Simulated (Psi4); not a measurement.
**TPSS/cc-pVDZ (sweep point 1) run of C6H6 (Benzvalene)**

Aim: the vertical electron affinity of C6H6 (Benzvalene) at TPSS/cc-pVDZ (sweep point 1), from 2 runs. Input form: a Python script.

The results are computed with Psi4 1.11.

2 further runs of the same task are left out: 1 that didn't finish, 1 set aside as unsound or not needed.

## 1. Starting point

The species is C6H6 (12 atoms), meant as a singlet with charge 0. SMILES: `C1=CC2C3C1C23`. The shape is that of a PBE0-D4/def2-TZVP optimisation. This is one conformer, not always the lowest.

Bond lengths: C1–C2 1.331 Å, C2–C3 1.501 Å, C3–C4 1.516 Å, C1–C5 1.501 Å, C4–C5 1.516 Å, C3–C6 1.516 Å, C4–C6 1.439 Å, C5–C6 1.516 Å, C1–H7 1.080 Å, C2–H8 1.080 Å, C3–H9 1.083 Å, C4–H10 1.080 Å, C5–H11 1.083 Å, C6–H12 1.080 Å. Some angles: C1–C2–C3 105.5°, C2–C1–C5 105.5°, C2–C3–C4 108.7°, C2–C3–C6 108.7°, C4–C3–C6 56.7°, C3–C4–C5 89.5°, C3–C4–C6 61.7°, C5–C4–C6 61.7°, C1–C5–C4 108.7°, C1–C5–C6 108.7°.

## 2. The energy at TPSS/cc-pVDZ (sweep point 1)

c6h6.py

```python
import psi4

psi4.set_memory(1600000000)
psi4.set_num_threads(1)
psi4.set_output_file('psi4.out', False)

m = psi4.geometry("""
0 1
C     -0.524790    -1.200480    -0.595490
C     -0.082000    -1.277450     0.657690
C      0.395270     0.103330     1.000410
C      0.887780     0.776570    -0.265960
C     -0.314560     0.226720    -1.008650
C     -0.425830     1.110400     0.218640
H     -0.950080    -1.977870    -1.213180
H     -0.056260    -2.133250     1.316240
H      0.817850     0.372370     1.960410
H      1.761520     1.350110    -0.539440
H     -0.576140     0.614680    -1.985180
H     -0.932760     2.034850     0.454530
symmetry c1
""")

psi4.set_options({
    'basis': 'cc-pVDZ',
    'puream': True,
    'scf_type': 'pk',
    'dft_radial_points': 99,
    'dft_spherical_points': 590,
})

energy_value = psi4.energy("tpss", molecule=m)
print(f'total energy {energy_value:.8f} hartree = {energy_value * 27.211386:.5f} eV')
```

Launch:

```
$ python c6h6.py
```

psi4.out (excerpt; [...] marks lines left out):

```text
[...]
  Running in c1 symmetry.
[...]
  Nuclear repulsion =  215.354489485938529
[...]
  Multiplicity = 1
[...]
  Nalpha       = 21
  Nbeta        = 21
[...]
    Number of basis functions: 114
[...]
   @RKS iter   1:  -231.68053610756809    5.72200e-01   8.16652e-03 DIIS/ADIIS
[...]
   @RKS iter   9:  -232.19267806155540   -1.34258e-08   1.34116e-07 DIIS
[...]
    Orbital Energies [Eh]
    ---------------------
    Doubly Occupied:
       1A    -10.014479     2A    -10.014475     3A    -10.009299
       4A    -10.009043     5A     -9.981497     6A     -9.980861
       7A     -0.884120     8A     -0.698455     9A     -0.637884
      10A     -0.527482    11A     -0.505434    12A     -0.496228
      13A     -0.486484    14A     -0.418213    15A     -0.342307
      16A     -0.336978    17A     -0.331176    18A     -0.315078
      19A     -0.263402    20A     -0.231854    21A     -0.184398
[...]
  @RKS Final Energy:  -232.19267806155540
   => Energetics <=
    Nuclear Repulsion Energy =            215.3544894859385295
    One-Electron Energy =                -737.7777873646608668
    Two-Electron Energy =                 325.1494309940335370
    DFT Exchange-Correlation Energy =     -34.9188111768665834
    Empirical Dispersion Energy =           0.0000000000000000
    VV10 Nonlocal Energy =                  0.0000000000000000
    Total Energy =                       -232.1926780615553980
[...]
 Multipole Moments:
 ------------------------------------------------------------------------------------
     Multipole            Electronic (a.u.)      Nuclear  (a.u.)        Total (a.u.)
 ------------------------------------------------------------------------------------
 L = 1.  Multiply by 2.5417464519 to convert [e a0] to [Debye]
 Dipole X            :         -0.0277662            0.1109238            0.0831577
 Dipole Y            :         -0.1122174            0.4512714            0.3390539
 Dipole Z            :          0.0029322           -0.0114677           -0.0085355
 Magnitude           :                                                    0.3492071
[...]
```

On the terminal:

```text
total energy -232.19267806 hartree = -6318.28459 eV
```

Wall time 80 s (1 thread of Intel Xeon Platinum 8488C (Sapphire Rapids), shared host); peak memory 0.71 GiB.

## 3. The doublet anion

job.py

```python
import psi4

psi4.set_memory(1600000000)
psi4.set_num_threads(1)
psi4.set_output_file('output.dat', False)

molecule = psi4.geometry("""
-1 2
C     -0.524790    -1.200480    -0.595490
C     -0.082000    -1.277450     0.657690
C      0.395270     0.103330     1.000410
C      0.887780     0.776570    -0.265960
C     -0.314560     0.226720    -1.008650
C     -0.425830     1.110400     0.218640
H     -0.950080    -1.977870    -1.213180
H     -0.056260    -2.133250     1.316240
H      0.817850     0.372370     1.960410
H      1.761520     1.350110    -0.539440
H     -0.576140     0.614680    -1.985180
H     -0.932760     2.034850     0.454530
units angstrom
symmetry c1
""")

options = {'basis': 'cc-pVDZ', 'reference': 'uks', 'puream': True, 'scf_type': 'pk', 'dft_radial_points': 99, 'dft_spherical_points': 590, 'maxiter': 100}
psi4.set_options(options)

result, w = psi4.energy("tpss", return_wfn=True)
print('E =', round(result, 9))
for k, v in sorted(psi4.core.scalar_variables().items()):
    print(f'{k:45s} {v:18.10f}')
```

Launch:

```
$ python job.py
```

output.dat (excerpt; [...] marks lines left out):

```text
[...]
  Running in c1 symmetry.
[...]
  Nuclear repulsion =  215.354489485938529
[...]
  Multiplicity = 2
[...]
  Nalpha       = 22
  Nbeta        = 21
[...]
    Number of basis functions: 114
[...]
   @UKS iter   1:  -231.26598053118181    9.86755e-01   1.02593e-02 DIIS/ADIIS
[...]
   @UKS iter  11:  -232.09442812825941   -2.56813e-08   3.93784e-07 DIIS
[...]
   @S^2 Observed:                7.530261166E-01
[...]
    Orbital Energies [Eh]
    ---------------------
    Alpha Occupied:
       1A     -9.802947     2A     -9.802945     3A     -9.791223
       4A     -9.790965     5A     -9.714986     6A     -9.714354
       7A     -0.664140     8A     -0.457422     9A     -0.420954
      10A     -0.325114    11A     -0.290338    12A     -0.280441
      13A     -0.265710    14A     -0.195048    15A     -0.135470
      16A     -0.114866    17A     -0.099781    18A     -0.085834
      19A     -0.052373    20A     -0.015748    21A      0.043805
      22A      0.206065
    Alpha Virtual:
      23A      0.224014    24A      0.264870    25A      0.265679
[...]
  @UKS Final Energy:  -232.09442812825941
   => Energetics <=
    Nuclear Repulsion Energy =            215.3544894859385295
    One-Electron Energy =                -747.0859042195551183
    Two-Electron Energy =                 334.8463832736932773
    DFT Exchange-Correlation Energy =     -35.2093966683360904
    Empirical Dispersion Energy =           0.0000000000000000
    VV10 Nonlocal Energy =                  0.0000000000000000
    Total Energy =                       -232.0944281282594090
[...]
 Multipole Moments:
 ------------------------------------------------------------------------------------
     Multipole            Electronic (a.u.)      Nuclear  (a.u.)        Total (a.u.)
 ------------------------------------------------------------------------------------
 L = 1.  Multiply by 2.5417464519 to convert [e a0] to [Debye]
 Dipole X            :          0.1542427            0.1109238            0.2651666
 Dipole Y            :          0.6308586            0.4512714            1.0821300
 Dipole Z            :         -0.0157630           -0.0114677           -0.0272307
 Magnitude           :                                                    1.1144775
[...]
```

Standard output:

```text
E = -232.094428128
CURRENT ENERGY                                   -232.0944281283
CURRENT REFERENCE ENERGY                         -232.0944281283
DD SOLVATION ENERGY                                 0.0000000000
DFT FUNCTIONAL TOTAL ENERGY                      -232.0944281283
DFT TOTAL ENERGY                                 -232.0944281283
DFT VV10 ENERGY                                     0.0000000000
DFT XC ENERGY                                     -35.2093966683
GRID ELECTRONS ALPHA                               22.0000003120
GRID ELECTRONS BETA                                21.0000004451
GRID ELECTRONS TOTAL                               43.0000007571
NUCLEAR REPULSION ENERGY                          215.3544894859
ONE-ELECTRON ENERGY                              -747.0859042196
PCM POLARIZATION ENERGY                             0.0000000000
PE ENERGY                                           0.0000000000
SCF ITERATION ENERGY                             -232.0944281283
SCF ITERATIONS                                     11.0000000000
SCF TOTAL ENERGY                                 -232.0944281283
TWO-ELECTRON ENERGY                               334.8463832737
XC GRID RADIAL POINTS                              99.0000000000
XC GRID SPHERICAL POINTS                          590.0000000000
XC GRID TOTAL POINTS                           650011.0000000000
```

Run time: 2.1 min. Hardware: 1 thread of Intel Xeon Platinum 8488C (Sapphire Rapids), shared host; peak memory 0.71 GiB.

## 4. What came out

At TPSS/cc-pVDZ (sweep point 1):

| quantity | value |
| --- | --- |
| singlet C6H6: total energy | -232.19268 Eh |
| singlet C6H6: dipole moment | 0.89 D |
| singlet C6H6: HOMO energy | -5.02 eV |
| singlet C6H6: LUMO energy | -0.27 eV |
| singlet C6H6: HOMO–LUMO gap | 4.75 eV |
| doublet anion: total energy | -232.09443 Eh |
| doublet anion: HOMO energy (highest over α and β) | 5.61 eV |
| doublet anion: LUMO energy (lowest over α and β) | 6.10 eV |
| doublet anion: ⟨S²⟩ | 0.753 |
| vertical electron affinity (to the doublet anion) | -2.674 eV |

**Reading.** The anion lies 2.67 eV (258 kJ/mol) above the neutral: the electron isn't bound at this level, and such a value depends on the basis. Without diffuse functions anions come out too high. The HOMO (doublet anion) lies at positive energy, 5.61 eV, as semi-local functionals often give for anions; only total energies tell whether the electron is bound.
